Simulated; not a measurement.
Volume per atom (Å³/atom) of solids drawn from the class of elemental solids other than molecular ones, at two levels: PBE (plane waves, PAW), and PBE-D3(BJ) (PAW).

```
solid                         PBE  PBE-D3(BJ)
--------------------------  -----  ----------
hcp Co                      10.86           ?
hcp Zr                      23.39       22.45
hcp Ti                      17.39       16.51
hcp Sc                      24.65       23.47
hcp Tl                      31.43       29.60
body-centred tetragonal In  27.47       26.06
hcp Be                       7.91        7.43
hcp Tc                      14.44           ?
hcp Hf                      22.53       21.84
hcp Os                      14.28       14.01
```

### Question
Estimate the withheld PBE-D3(BJ) values from the other rows.

### Answer
One way: carry over the typical ratio. The ratios PBE-D3(BJ) / PBE of the other rows, in order: 0.9393, 0.9418, 0.9487, 0.9494, 0.9521, 0.9598, 0.9694, 0.9811; median 0.95075. hcp Co: 10.86 × 0.95075 = 10.33 Å³/atom; the run gives 10.55 Å³/atom. hcp Tc: 14.44 × 0.95075 = 13.73 Å³/atom; the run gives 14.09 Å³/atom. The ratios spread from 0.9393 to 0.9811, so such an estimate is rough.

Of 10 rows, PBE-D3(BJ) is the larger in 0 and the smaller in 10.

The program's runs of these crystals have no spin polarisation, but for hcp Co.

Density-functional runs with spin start from parallel moments for hcp Co.

Spin–orbit coupling is left out, also for the solids with elements from indium on (hcp Tl, body-centred tetragonal In, hcp Hf, hcp Os); its size isn't shown.

Caveats: the cell is over a tenth larger than the published one: the level's own overestimate first of all, though another phase or state, or a fault of the published cell, is possible (PBE: hcp Tl). The program's density-functional and Hartree–Fock values are scalar-relativistic unless marked +SOC, with PAW data made under PBE.
